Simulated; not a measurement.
Reaction: C2H4S (SMILES C1SC1) → C2H3S (SMILES [CH]1SC1, doublet) + H (doublet) (the C-H bond breaks)
Each species at its own B3LYP-D3(BJ)/def2-TZVP minimum.

Wanted: bond dissociation energy (electronic), in kcal/mol. UHF or UKS for unpaired electrons; spin-orbit terms are left out. CBS(X,Y): correlation extrapolated as X^-3, Hartree-Fock from the larger set (Q,5: extrapolated as (X+1)exp(-9√X)). A bracket is a step between two methods taken in the basis named. Functionals run without relativity, which enters their misses. Double hybrids freeze cores in their MP2 part. 'core' is core correlation in cc-pwCVTZ (1s frozen past Ne), 'X2C' scalar relativity in cc-pVTZ-DK, both at CCSD(T). For partners of very few electrons the exact lower level stands in for a higher one.

CCSD(T)/CBS(cc-pV(Q+d)Z,cc-pV(5+d)Z) + [CCSDT(Q) - CCSD(T)]/cc-pV(D+d)Z + core + X2C gives 108.6 kcal/mol.

Task: What does PBE/def2-TZVPD give here, and how do the other levels compare?

Result: PBE gives 102.7 kcal/mol, 5.9 kcal/mol below it. Differences of the others: B3LYP/def2-TZVPD -3.2; PBE0/def2-TZVPD -4.3; wB97M-V/def2-TZVPD 0.1; B2PLYP/def2-TZVPD -2.8; CCSD(T)/CBS(cc-pV(Q+d)Z,cc-pV(5+d)Z) + core + X2C 0.3 kcal/mol. Nearer than PBE: B3LYP/def2-TZVPD, PBE0/def2-TZVPD, wB97M-V/def2-TZVPD, B2PLYP/def2-TZVPD, CCSD(T)/CBS(cc-pV(Q+d)Z,cc-pV(5+d)Z) + core + X2C.
